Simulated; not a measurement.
Ge (I4₁/amd, No. 141, 2 atoms in the cell; start mp-78; high-pressure phase, here relaxed at zero pressure): lattice constant a of the conventional tetragonal cell by level of theory

No measured value is used here.

| level (code) | value (Å) |
|---|---|
| LDA | ___ |
| PBE | ___ |
| PBEsol | 5.118 |
| PBE-D3(BJ) | 5.133 |
| PBE-D4 | 5.141 |
| r²SCAN | 5.133 |
| r²SCAN-D4 | 5.126 |
| r²SCAN+rVV10 | 5.114 |

**Question.** What belongs in the gaps?

**Answer.** 
- LDA, value (Å): 5.076
- PBE, value (Å): 5.201

LDA, PBE, PBEsol, PBE-D3(BJ), PBE-D4, r²SCAN, r²SCAN-D4, r²SCAN+rVV10: the relaxation could not lower the start's symmetry, so the cell can be a saddle point above a distorted one. Cutoffs and k meshes differ between the levels. The program's density-functional and Hartree–Fock values are scalar-relativistic unless marked +SOC, with PAW data made under PBE.

A start named mp-… is a Materials Project structure, which need not be a measured phase.
